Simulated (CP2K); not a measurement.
**IPEA1-xTB run of Si2H6 (disilane)**

What is the vertical electron affinity of Si2H6 (disilane) at IPEA1-xTB? 

Program for the calculation: CP2K 2026.2.

## Step 1: Starting point

Si2H6 has 8 atoms, charge 0, and is taken as a singlet. As SMILES, `[SiH3][SiH3]`. The coordinates come from a PBE0-D4/def2-TZVP relaxation.

Bond lengths: Si1–Si2 2.338 Å, Si1–H3 1.488 Å, Si1–H4 1.488 Å, Si1–H5 1.488 Å, Si2–H6 1.488 Å, Si2–H7 1.488 Å, Si2–H8 1.488 Å. Some angles: Si1–Si2–H6 110.3°, Si1–Si2–H7 110.3°, Si1–Si2–H8 110.3°, Si2–Si1–H3 110.3°, Si2–Si1–H4 110.3°, Si2–Si1–H5 110.3°, H6–Si2–H7 108.7°, H6–Si2–H8 108.7°, H7–Si2–H8 108.7°, H3–Si1–H4 108.7°.

## Step 2: The energy at IPEA1-xTB

Input file qs.inp:

```
&FORCE_EVAL
 METHOD QS
 &DFT
  CHARGE 0
  MULTIPLICITY 1
  &QS
   METHOD XTB
   EPS_DEFAULT 1.0E-10
   &XTB
    GFN_TYPE TBLITE
    &TBLITE
     METHOD IPEA1
    &END TBLITE
    CHECK_ATOMIC_CHARGES F
   &END XTB
  &END QS
  &POISSON
   PERIODIC NONE
   POISSON_SOLVER ANALYTIC
  &END POISSON
  # SCF settings
  &SCF
   SCF_GUESS ATOMIC
   EPS_SCF 1.0E-06
   MAX_SCF 150
   ADDED_MOS 4
   &DIAGONALIZATION
    ALGORITHM STANDARD
   &END DIAGONALIZATION
   &MIXING
    METHOD DIRECT_P_MIXING
    ALPHA 0.4
   &END MIXING
   &SMEAR ON
    METHOD FERMI_DIRAC
    ELECTRONIC_TEMPERATURE [K] 300
   &END SMEAR
  &END SCF
  # extra output
  &PRINT
   &MOMENTS
    PERIODIC F
    REFERENCE COM
    MAX_MOMENT 1
   &END MOMENTS
   &MO ON
    ENERGIES T
    OCCUPATION_NUMBERS T
    NDIGITS 6
    &EACH
     QS_SCF 0
    &END EACH
    ADD_LAST NUMERIC
   &END MO
   &HIRSHFELD OFF
   &END HIRSHFELD
  &END PRINT
 &END DFT
 &SUBSYS
  &CELL
   ABC [angstrom] 12.4 13.3 13.6
   PERIODIC NONE
  &END CELL
  &COORD
   Si     5.849450     7.148400     5.802900
   Si     6.553450     6.153800     7.798800
   H      7.023850     7.606400     5.012900
   H      5.077050     6.174300     4.985900
   H      4.981950     8.322300     6.089900
   H      7.328950     7.126800     8.614100
   H      7.418050     4.977700     7.511800
   H      5.378950     5.699000     8.590400
  &END COORD
 &END SUBSYS
&END FORCE_EVAL

&GLOBAL
 PROJECT_NAME qs
 RUN_TYPE ENERGY
 PRINT_LEVEL MEDIUM
&END GLOBAL
```

Started as:

```
$ OMP_NUM_THREADS=1 cp2k.psmp -i qs.inp -o qs.out
```

Standard output:

```text
CP2K| version string:                                       CP2K version 2026.2
[...]
 GLOBAL| Method name                                                        CP2K
[...]
 GLOBAL| Run type                                                         ENERGY
[...]
                             - Atoms:                                          8
[...]
                             - Spherical basis functions:                     30
[...]
 Number of electrons:                                                         14
[...]
  *** SCF run converged in     8 steps ***
[...]
  Fermi energy:                                                -0.30841402831336
[...]
 TB_DIPOLE| Moment [Debye]         -0.00005525       0.00006264       0.00005121
 TB_DIPOLE| Derivative [a.u.]       0.00000000       0.00000000       0.00000000
[...]
 ENERGY| Total FORCE_EVAL ( QS ) energy [hartree]             -7.155008495207521
[...]
```

Wall time 0.2 s (1 thread of Arm Neoverse V2, shared host).

## Step 3: The doublet anion

Input file mol.inp:

```
&GLOBAL
    PROJECT mol
    RUN_TYPE ENERGY
    PRINT_LEVEL MEDIUM
&END GLOBAL

&FORCE_EVAL
    METHOD Quickstep
    &DFT
        CHARGE -1
        MULTIPLICITY 2
        LSD T
        &QS
            METHOD XTB
            EPS_DEFAULT 1.0E-10
            &XTB
                GFN_TYPE TBLITE
                &TBLITE
                    METHOD IPEA1
                &END TBLITE
                CHECK_ATOMIC_CHARGES F
            &END XTB
        &END QS
        &POISSON
            PERIODIC NONE
            POISSON_SOLVER ANALYTIC
        &END POISSON
        &SCF
            SCF_GUESS ATOMIC
            EPS_SCF 1.0E-06
            MAX_SCF 150
            ADDED_MOS 4
            &DIAGONALIZATION
                ALGORITHM STANDARD
            &END DIAGONALIZATION
            &MIXING
                METHOD DIRECT_P_MIXING
                ALPHA 0.4
            &END MIXING
            &SMEAR ON
                METHOD FERMI_DIRAC
                ELECTRONIC_TEMPERATURE [K] 300
            &END SMEAR
        &END SCF
        &PRINT
            &MOMENTS
                PERIODIC F
                REFERENCE COM
                MAX_MOMENT 1
            &END MOMENTS
            &MO ON
                ENERGIES T
                OCCUPATION_NUMBERS T
                NDIGITS 6
                &EACH
                    QS_SCF 0
                &END EACH
                ADD_LAST NUMERIC
            &END MO
            &HIRSHFELD OFF
            &END HIRSHFELD
        &END PRINT
    &END DFT
    &SUBSYS
        &CELL
            ABC 12.4 13.3 13.6
            PERIODIC NONE
        &END CELL
        &COORD
            Si     5.849450     7.148400     5.802900
            Si     6.553450     6.153800     7.798800
            H      7.023850     7.606400     5.012900
            H      5.077050     6.174300     4.985900
            H      4.981950     8.322300     6.089900
            H      7.328950     7.126800     8.614100
            H      7.418050     4.977700     7.511800
            H      5.378950     5.699000     8.590400
        &END COORD
    &END SUBSYS
&END FORCE_EVAL
```

Started as:

```
$ OMP_NUM_THREADS=1 cp2k.psmp -i mol.inp > mol.out 2>&1
```

Standard output:

```text
CP2K| version string:                                       CP2K version 2026.2
[...]
 GLOBAL| Method name                                                        CP2K
[...]
 GLOBAL| Run type                                                         ENERGY
[...]
                             - Atoms:                                          8
[...]
                             - Spherical basis functions:                     30
[...]
 Number of electrons:                                                          8
[...]
  *** SCF run converged in     8 steps ***
[...]
  Fermi energy:                                                -0.10816934501403
[...]
 TB_DIPOLE| Moment [Debye]         -0.00008275       0.00009697       0.00011770
 TB_DIPOLE| Derivative [a.u.]       0.00000000       0.00000000       0.00000000
[...]
 ENERGY| Total FORCE_EVAL ( QS ) energy [hartree]             -7.344583383454089
[...]
```

It took 0.22 s on 1 thread of Arm Neoverse V2, shared host.

## Step 4: Summary of results

Level: IPEA1-xTB.

| quantity | value |
| --- | --- |
| singlet Si2H6: total energy | -7.15501 Eh |
| singlet Si2H6: dipole moment (from atomic charges alone) | 0.00 D |
| singlet Si2H6: HOMO energy | -11.70 eV |
| singlet Si2H6: LUMO energy | -7.46 eV |
| singlet Si2H6: HOMO–LUMO gap | 4.24 eV |
| doublet anion: total energy | -7.34458 Eh |
| doublet anion: HOMO energy (highest over α and β) | -2.94 eV |
| doublet anion: LUMO energy (lowest over α and β) | -2.94 eV |
| vertical electron affinity (to the doublet anion) | 5.159 eV |

**Reading.** At fixed nuclei the extra electron is bound by 5.16 eV (119 kcal/mol). A minimal valence basis can't be trusted even for the sign of an electron affinity. xTB total energies overstate such differences by several eV unless an empirical shift is taken off; none is applied here.
